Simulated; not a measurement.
Input file:

```yaml
crystal:
  periodic: [false, false, false]
  atoms:
    - {symbol: Co, position_ang: [0.000000, -0.311300, 0.000000]}
    - {symbol: N, position_ang: [0.000000, 0.654898, -1.300137]}
    - {symbol: N, position_ang: [0.000000, 0.654898, 1.300137]}
basis:
  gaussian: {orbitals: def2-SVP}
total_charge: 1
magnetization: {spin_polarized: true, initial_magnetization: 2}
correlation: {method: ccsdt_q, electrons: outside_noble_gas}
```

```sh
$ dft run in.yaml --threads 2 --pin off --events-out ev --progress --plain --max-ram 24576MiB --backend cuda --devices 0, --max-vram 18GiB
```

Output:

```
1141 factors; integrals over basis functions are off by at most 1.2e-7 eV
mean field evaluation 1: about -40484.1084 eV, gradient 1.0e2 eV
mean field evaluation 2: about -40484.3474 eV, gradient 1.0e2 eV
mean field evaluation 4: about -40506.4159 eV, gradient 6.7e1 eV
mean field evaluation 8: about -40527.9890 eV, gradient 3.8e0 eV
mean field evaluation 16: about -40529.8706 eV, gradient 3.2e0 eV
mean field evaluation 32: about -40530.6365 eV, gradient 1.2e-4 eV
mean field evaluation 64: about -40489.9896 eV, gradient 1.6e2 eV
mean field evaluation 96: about -40530.1876 eV, gradient 2.8e0 eV
mean field evaluation 128: about -40530.4294 eV, gradient 4.4e-3 eV
mean field evaluation 160: about -40530.1051 eV, gradient 9.3e-1 eV
...
cycle  74  -13.93827516 eV  change   -1.1e-6 eV  update   1.3e-6
cycle  75  -13.93827607 eV  change   -9.1e-7 eV  update   1.2e-6
cycle  76  -13.93827599 eV  change    7.7e-8 eV  update   1.0e-6
cycle  77  -13.93827619 eV  change   -1.9e-7 eV  update   8.2e-7
cycle  78  -13.93827614 eV  change    4.3e-8 eV  update   6.8e-7
cycle  79  -13.93827684 eV  change   -7.0e-7 eV  update   5.4e-7
cycle  80  -13.93827720 eV  change   -3.6e-7 eV  update   4.3e-7
cycle  81  -13.93827781 eV  change   -6.1e-7 eV  update   3.4e-7
cycle  82  -13.93827831 eV  change   -5.0e-7 eV  update   2.6e-7
cycle  83  -13.93827861 eV  change   -3.0e-7 eV  update   2.0e-7
perturbative correction -0.43594972 eV, -0.0160208568 hartree
WARN: the results are in doubt because among natural orbitals full CI differs from the method by -0.084 eV
Total energy: -40544.91407633 eV, -1489.9981099752 hartree
In doubt: among natural orbitals full CI differs from the method by -0.084 eV
```

Ran on 2 threads of AMD EPYC 7R13 with a shared H100 80 GB, shared host: 66 s wall, 0.92 GiB peak host memory.
